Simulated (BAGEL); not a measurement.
# B3LYP/def2-SVP (density fitting with cc-pvqz-jkfit) run of C5H8 (1,2-pentadiene)

What is the energy change on altering one bond length of C5H8 (1,2-pentadiene) at B3LYP/def2-SVP (density fitting with cc-pvqz-jkfit)? 

The calculation is run with BAGEL 1.2.2.

1 further run of the same task is left out (set aside as unsound or not needed). Runs told in other sessions of the task aren't counted.

## (1) The system as given

C5H8 has 13 atoms, charge 0, and is taken as a singlet. SMILES: `C=C=CCC`. The shape is that of a PBE0-D4/def2-TZVP optimisation. This is one conformer, not always the lowest.

Bond lengths: C1–C2 1.301 Å, C2–C3 1.301 Å, C3–C4 1.501 Å, C4–C5 1.523 Å, C1–H6 1.086 Å, C1–H7 1.086 Å, C3–H8 1.090 Å, C4–H9 1.092 Å, C4–H10 1.096 Å, C5–H11 1.093 Å, C5–H12 1.092 Å, C5–H13 1.092 Å. Some angles: C1–C2–C3 179.5°, C2–C3–C4 124.8°, C3–C4–C5 112.3°, C2–C1–H6 121.3°, C2–C1–H7 121.3°, C2–C3–H8 118.2°, C4–C3–H8 117.0°, C3–C4–H9 109.2°, C3–C4–H10 108.8°, C5–C4–H9 110.3°.

## (2) The energy at B3LYP/def2-SVP (density fitting with cc-pvqz-jkfit)

calc.json reads:

```json
{ "bagel" : [

{
  "title" : "molecule",
  "basis" : "svp",
  "df_basis" : "cc-pvqz-jkfit",
  "angstrom" : true,
  "geometry" : [
    { "atom" : "C", "xyz" : [      -0.976600,       1.933890,       1.701710 ] },
    { "atom" : "C", "xyz" : [      -0.354850,       0.898190,       1.219210 ] },
    { "atom" : "C", "xyz" : [       0.270490,      -0.131500,       0.727920 ] },
    { "atom" : "C", "xyz" : [       0.754740,      -0.244700,      -0.688550 ] },
    { "atom" : "C", "xyz" : [       0.112700,      -1.411880,      -1.426760 ] },
    { "atom" : "H", "xyz" : [      -2.058220,       2.014300,       1.656090 ] },
    { "atom" : "H", "xyz" : [      -0.434470,       2.750410,       2.168460 ] },
    { "atom" : "H", "xyz" : [       0.445970,      -0.986030,       1.380810 ] },
    { "atom" : "H", "xyz" : [       0.555030,       0.692320,      -1.213330 ] },
    { "atom" : "H", "xyz" : [       1.843030,      -0.376490,      -0.679690 ] },
    { "atom" : "H", "xyz" : [       0.307700,      -2.357700,      -0.914260 ] },
    { "atom" : "H", "xyz" : [      -0.970410,      -1.285160,      -1.488630 ] },
    { "atom" : "H", "xyz" : [       0.504880,      -1.495640,      -2.442980 ] }
  ]
},

{ "title" : "ks", "xc_func" : "b3lyp" },

{ "title" : "print", "file" : "orbitals.molden", "orbitals" : true }

]}
```

On the command line:

```sh
$ BAGEL_NUM_THREADS=1 BAGEL calc.json > calc.out
```

The log of the run:

```text
* using 1 threads per process

  ===============================================================
  ===============================================================

  *** Geometry ***

  { "atom" : "C", "xyz" : [     -1.845507,      3.654522,      3.215766 ] },
  { "atom" : "C", "xyz" : [     -0.670569,      1.697333,      2.303973 ] },
  { "atom" : "C", "xyz" : [      0.511152,     -0.248499,      1.375569 ] },
  { "atom" : "C", "xyz" : [      1.426252,     -0.462416,     -1.301171 ] },
  { "atom" : "C", "xyz" : [      0.212972,     -2.668067,     -2.696186 ] },
  { "atom" : "H", "xyz" : [     -3.889472,      3.806475,      3.129557 ] },
  { "atom" : "H", "xyz" : [     -0.821029,      5.197522,      4.097796 ] },
  { "atom" : "H", "xyz" : [      0.842761,     -1.863327,      2.609353 ] },
  { "atom" : "H", "xyz" : [      1.048855,      1.308295,     -2.292861 ] },
  { "atom" : "H", "xyz" : [      3.482822,     -0.711463,     -1.284428 ] },
  { "atom" : "H", "xyz" : [      0.581469,     -4.455407,     -1.727701 ] },
  { "atom" : "H", "xyz" : [     -1.833809,     -2.428600,     -2.813103 ] },
  { "atom" : "H", "xyz" : [      0.954085,     -2.826350,     -4.616563 ] },

  Number of auxiliary basis functions:      938

  Since a DF basis is specified, we compute 2- and 3-index integrals:
    o Being stored without compression. Storage requirement is 0.091 GB

  Number of basis functions:      110
  Number of electrons      :       38

    * METHOD: MOLECULE                             1.23

  *** Kohn-Sham DFT ***

    * Removing 25486 points whose weight is below 1.00e-10
    * Grid points: 168292

  === Nuclear Repulsion ===
   154.1964967071

       - DIIS with orbital gradients will be used.

  === KS iteration (b3lyp / svp) ===
      0       -149.59435936          0.11259403           0.86
      1       -145.31401618          0.13282008           0.83
      2       -141.25810953          0.15639670           0.84
      3       -182.05811382          0.09202276           0.85
      4       -179.81665149          0.09467089           0.85
      5       -188.93647751          0.06712655           0.85
      6       -195.06759549          0.01113385           0.86
      7       -195.10898432          0.00784487           0.85
      8       -195.14424529          0.00219495           0.84
      9       -195.14776829          0.00052226           0.85
     10       -195.14780928          0.00046832           0.84
     11       -195.14795434          0.00012630           0.84
     12       -195.14796662          0.00003223           0.82
     13       -195.14796723          0.00001039           0.83
     14       -195.14796727          0.00000603           0.83
     15       -195.14796730          0.00000093           0.84
     16       -195.14796730          0.00000022           0.84
     17       -195.14796730          0.00000015           0.85
     18       -195.14796730          0.00000002           0.85
     19       -195.14796730          0.00000001           0.84
    * SCF iteration converged.

    * Permanent dipole moment:
           (   -0.069616,     0.091160,     0.125261) a.u.

    * METHOD: KS                                  18.22

    * METHOD: PRINT                                0.03

  ===============================================================
```

It took 20 s on 1 thread of Arm Neoverse V1, shared host; peak memory 0.84 GiB.

## (3) The distorted shape

input.json reads:

```json
{ "bagel" : [

{
  "title" : "molecule",
  "basis" : "svp",
  "df_basis" : "cc-pvqz-jkfit",
  "angstrom" : "true",
  "geometry" : [
    { "atom" : "C", "xyz" : [      -1.029242,       2.190240,       1.505850 ] },
    { "atom" : "C", "xyz" : [      -0.407492,       1.154540,       1.023350 ] },
    { "atom" : "C", "xyz" : [       0.217848,       0.124850,       0.532060 ] },
    { "atom" : "C", "xyz" : [       0.702098,       0.011650,      -0.884410 ] },
    { "atom" : "C", "xyz" : [       0.060058,      -1.155530,      -1.622620 ] },
    { "atom" : "H", "xyz" : [      -2.110862,       2.270650,       1.460230 ] },
    { "atom" : "H", "xyz" : [      -0.487112,       3.006760,       1.972600 ] },
    { "atom" : "H", "xyz" : [       0.445970,      -0.986030,       1.380810 ] },
    { "atom" : "H", "xyz" : [       0.502388,       0.948670,      -1.409190 ] },
    { "atom" : "H", "xyz" : [       1.790388,      -0.120140,      -0.875550 ] },
    { "atom" : "H", "xyz" : [       0.255058,      -2.101350,      -1.110120 ] },
    { "atom" : "H", "xyz" : [      -1.023052,      -1.028810,      -1.684490 ] },
    { "atom" : "H", "xyz" : [       0.452238,      -1.239290,      -2.638840 ] }
  ]
},

{ "title" : "ks", "xc_func" : "b3lyp" },

{ "title" : "print", "file" : "orbitals.molden", "orbitals" : "true" }

]}
```

On the command line:

```sh
$ BAGEL_NUM_THREADS=1 BAGEL input.json > input.out
```

The log of the run:

```text
* using 1 threads per process

  ===============================================================
  ===============================================================

  *** Geometry ***

  { "atom" : "C", "xyz" : [     -1.944985,      4.138954,      2.845644 ] },
  { "atom" : "C", "xyz" : [     -0.770048,      2.181764,      1.933851 ] },
  { "atom" : "C", "xyz" : [      0.411673,      0.235932,      1.005448 ] },
  { "atom" : "C", "xyz" : [      1.326773,      0.022015,     -1.671293 ] },
  { "atom" : "C", "xyz" : [      0.113493,     -2.183635,     -3.066307 ] },
  { "atom" : "H", "xyz" : [     -3.988951,      4.290907,      2.759435 ] },
  { "atom" : "H", "xyz" : [     -0.920508,      5.681953,      3.727674 ] },
  { "atom" : "H", "xyz" : [      0.842761,     -1.863327,      2.609353 ] },
  { "atom" : "H", "xyz" : [      0.949376,      1.792726,     -2.662983 ] },
  { "atom" : "H", "xyz" : [      3.383343,     -0.227032,     -1.654550 ] },
  { "atom" : "H", "xyz" : [      0.481990,     -3.970976,     -2.097823 ] },
  { "atom" : "H", "xyz" : [     -1.933288,     -1.944169,     -3.183225 ] },
  { "atom" : "H", "xyz" : [      0.854606,     -2.341919,     -4.986685 ] },

  Number of auxiliary basis functions:      938

  Since a DF basis is specified, we compute 2- and 3-index integrals:
    o Being stored without compression. Storage requirement is 0.091 GB

  Number of basis functions:      110
  Number of electrons      :       38

    * METHOD: MOLECULE                             1.23

  *** Kohn-Sham DFT ***

    * Removing 25112 points whose weight is below 1.00e-10
    * Grid points: 168666

  === Nuclear Repulsion ===
   152.9907325457

       - DIIS with orbital gradients will be used.

  === KS iteration (b3lyp / svp) ===
      0       -149.29884860          0.11205310           0.84
      1       -145.94645693          0.13211774           0.83
      2       -141.15649395          0.15739837           0.85
      3       -182.03728655          0.09111962           0.84
      4       -179.37747882          0.09598343           0.85
      5       -191.30840139          0.05536826           0.84
      6       -194.98721935          0.01328474           0.85
      7       -195.04731362          0.00978796           0.84
      8       -195.11079208          0.00183217           0.84
      9       -195.11220279          0.00116731           0.83
     10       -195.11270179          0.00092193           0.84
     11       -195.11330735          0.00013512           0.84
     12       -195.11332140          0.00003350           0.84
     13       -195.11332211          0.00001194           0.85
     14       -195.11332221          0.00000350           0.85
     15       -195.11332222          0.00000098           0.86
     16       -195.11332222          0.00000042           0.87
     17       -195.11332222          0.00000029           0.86
     18       -195.11332222          0.00000006           0.87
     19       -195.11332222          0.00000004           0.86
     20       -195.11332222          0.00000001           0.86
    * SCF iteration converged.

    * Permanent dipole moment:
           (   -0.040813,    -0.002204,     0.169781) a.u.

    * METHOD: KS                                  19.18

    * METHOD: PRINT                                0.03

  ===============================================================
```

It took 21 s on 1 thread of Arm Neoverse V1, shared host; peak memory 0.84 GiB.

## (4) Summary of results

Level: B3LYP/def2-SVP (density fitting with cc-pvqz-jkfit).

| quantity | value |
| --- | --- |
| first shape: total energy | -195.14797 Eh |
| first shape: dipole moment | 0.43 D |
| first shape: HOMO energy | -6.91 eV |
| first shape: LUMO energy | 0.40 eV |
| first shape: HOMO–LUMO gap | 7.31 eV |
| distorted shape: total energy | -195.11332 Eh |
| distorted shape: dipole moment | 0.44 D |
| distorted shape: HOMO energy | -6.95 eV |
| distorted shape: LUMO energy | -0.32 eV |
| distorted shape: HOMO–LUMO gap | 6.63 eV |
| energy change with the C3–H8 bond stretched from 1.090 to 1.416 Å | 0.943 eV |

With the C3–H8 bond stretched from 1.090 to 1.416 Å the energy rises by 0.94 eV (21.7 kcal/mol). The first shape isn't relaxed at this level, so the change isn't measured from a minimum.
